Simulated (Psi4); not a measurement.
# HF (hydrogen fluoride) at B3LYP/def2-QZVPP (sweep point 6)

Aim: the vertical ionisation energy of HF (hydrogen fluoride) at B3LYP/def2-QZVPP (sweep point 6), from 2 runs. 

The results are computed with Psi4 1.11.

**1. The system as given**

HF has 2 atoms, charge 0, and is taken as a singlet. As SMILES, `F`. The coordinates come from a PBE0-D4/def2-TZVP relaxation.

Bond lengths: F1–H2 0.920 Å.

**2. A single-point energy at B3LYP/def2-QZVPP (sweep point 6)**

job.dat

```
memory 1.6 GB

molecule geom {
  0 1
  F     -0.390000     0.144600    -0.196400
  H      0.390000    -0.144600     0.196400
  symmetry c1
}

set puream true
set scf_type pk
set dft_radial_points 99
set dft_spherical_points 590

e_tot = energy("b3lyp/def2-QZVPP")
```

Command:

```console
$ psi4 -n 1 job.dat job.out
```

job.out:

```text
[...]
  Running in c1 symmetry.
[...]
  Nuclear repulsion =    5.176952311050555
[...]
  Multiplicity = 1
[...]
  Nalpha       = 5
  Nbeta        = 5
[...]
    Number of basis functions: 87
[...]
   @RKS iter   1:  -100.43839618412525   -2.04219e-01   5.23398e-03 DIIS/ADIIS
[...]
   @RKS iter   6:  -100.49963694732567   -9.22907e-09   3.66481e-07 DIIS
[...]
    Orbital Energies [Eh]
    ---------------------
    Doubly Occupied:
       1A    -24.681001     2A     -1.207238     3A     -0.557482
       4A     -0.422034     5A     -0.422034
[...]
  @RKS Final Energy:  -100.49963694732567
   => Energetics <=
    Nuclear Repulsion Energy =              5.1769523110505551
    One-Electron Energy =                -150.4987053356861111
    Two-Electron Energy =                  53.5724857133566488
    DFT Exchange-Correlation Energy =      -8.7503696360467416
    Empirical Dispersion Energy =           0.0000000000000000
    VV10 Nonlocal Energy =                  0.0000000000000000
    Total Energy =                       -100.4996369473256550
[...]
 Multipole Moments:
 ------------------------------------------------------------------------------------
     Multipole            Electronic (a.u.)      Nuclear  (a.u.)        Total (a.u.)
 ------------------------------------------------------------------------------------
 L = 1.  Multiply by 2.5417464519 to convert [e a0] to [Debye]
 Dipole X            :          0.0000000           -0.0000000            0.0000000
 Dipole Y            :         -0.0000000            0.0000000           -0.0000000
 Dipole Z            :         -0.1395926            0.8627082            0.7231156
 Magnitude           :                                                    0.7231156
[...]
```

Wall time 4.2 s (1 thread of Intel Xeon Platinum 8488C (Sapphire Rapids), shared host); peak memory 0.6 GiB.

**3. The doublet cation**

input.in

```
memory 1600 mb

molecule system {
  1 2
  F     -0.390000     0.144600    -0.196400
  H      0.390000    -0.144600     0.196400
  units angstrom
  symmetry c1
}

set reference uks
set puream true
set scf_type pk
set dft_radial_points 99
set dft_spherical_points 590
set maxiter 150

e, wfn = energy('b3lyp/def2-QZVPP', return_wfn=True)
```

Command:

```console
$ psi4 input.in input.out -n 1
```

input.out:

```text
[...]
  Running in c1 symmetry.
[...]
  Nuclear repulsion =    5.176952311050555
[...]
  Multiplicity = 2
[...]
  Nalpha       = 5
  Nbeta        = 4
[...]
    Number of basis functions: 87
[...]
   @UKS iter   1:   -99.87917525996461    3.55002e-01   2.78202e-03 DIIS/ADIIS
[...]
   @UKS iter   7:   -99.90087832837349   -2.59075e-08   2.24717e-07 DIIS
[...]
   @S^2 Observed:                7.517662680E-01
[...]
    Orbital Energies [Eh]
    ---------------------
    Alpha Occupied:
       1A    -25.354266     2A     -1.824516     3A     -1.121126
       4A     -1.092372     5A     -0.999064
    Alpha Virtual:
       6A     -0.333833     7A     -0.071575     8A     -0.041324
       9A     -0.026166    10A     -0.003023    11A      0.182781
      12A      0.192799    13A      0.318612    14A      0.591859
      15A      0.609932    16A      0.829093    17A      0.829768
      18A      1.111270    19A      1.143514    20A      1.151450
      21A      1.163094    22A      1.179146    23A      1.628515
      24A      1.629047    25A      1.784192    26A      1.791597
[...]
  @UKS Final Energy:   -99.90087832837349
   => Energetics <=
    Nuclear Repulsion Energy =              5.1769523110505551
    One-Electron Energy =                -144.6169128947454396
    Two-Electron Energy =                  47.9508711642001728
    DFT Exchange-Correlation Energy =      -8.4117889088787745
    Empirical Dispersion Energy =           0.0000000000000000
    VV10 Nonlocal Energy =                  0.0000000000000000
    Total Energy =                        -99.9008783283734942
[...]
 Multipole Moments:
 ------------------------------------------------------------------------------------
     Multipole            Electronic (a.u.)      Nuclear  (a.u.)        Total (a.u.)
 ------------------------------------------------------------------------------------
 L = 1.  Multiply by 2.5417464519 to convert [e a0] to [Debye]
 Dipole X            :          0.0000000           -0.0000000            0.0000000
 Dipole Y            :          0.0000000            0.0000000            0.0000000
 Dipole Z            :          0.0378308            0.8627082            0.9005390
 Magnitude           :                                                    0.9005390
[...]
```

It took 5.7 s on 1 thread of Intel Xeon Platinum 8488C (Sapphire Rapids), shared host; peak memory 0.6 GiB.

**4. Summary of results**

Level: B3LYP/def2-QZVPP (sweep point 6).

```
                                          quantity          value
                          singlet HF: total energy  -100.49964 Eh
                         singlet HF: dipole moment         1.84 D
                           singlet HF: HOMO energy      -11.48 eV
                           singlet HF: LUMO energy       -0.04 eV
                         singlet HF: HOMO–LUMO gap       11.44 eV
                      doublet cation: total energy   -99.90088 Eh
doublet cation: HOMO energy (highest over α and β)      -26.29 eV
 doublet cation: LUMO energy (lowest over α and β)      -21.20 eV
                              doublet cation: ⟨S²⟩          0.752
vertical ionisation energy (to the doublet cation)      16.293 eV
```

In words: The vertical ionisation energy comes to 16.29 eV (376 kcal/mol). −ε(HOMO) before ionisation, 11.48 eV, is 4.81 eV below this ionisation energy.
